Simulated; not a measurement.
Input file:

```yaml
crystal:
  periodic: [false, false, false]
  atoms:
    - {symbol: W, position_ang: [0.000000, 0.000000, 0.000000]}
    - {symbol: F, position_ang: [0.000000, 0.000000, 1.827922]}
basis:
  gaussian: {orbitals: def2-SVP}
total_charge: 1
correlation: {method: sc_nevpt2, electrons: valence, active_space: {window: {electrons: 2, orbitals: 2}, states: [{multiplicity: 1, weights: [-1, 1]}]}}
```

```sh
$ dft run in.yaml --threads 1 --pin off --events-out ev --progress --plain --max-ram 2393MiB
```

Problem. One thing in this input was set wrong on purpose, beside settings that are merely unusual. What is the gravest fault, and what does the program do?

Solution. Impossible set of states or weights. How the run ends: refused.
```
Error: set 0 asks for 2 states and needs as many positive weights; it has [-1.0, 1.0]
```

Run time: the run behind this (2 atoms in its input) lasted 0.03 s of wall time on one thread of Arm Neoverse V2. The host was shared with other jobs. The program was a development build.
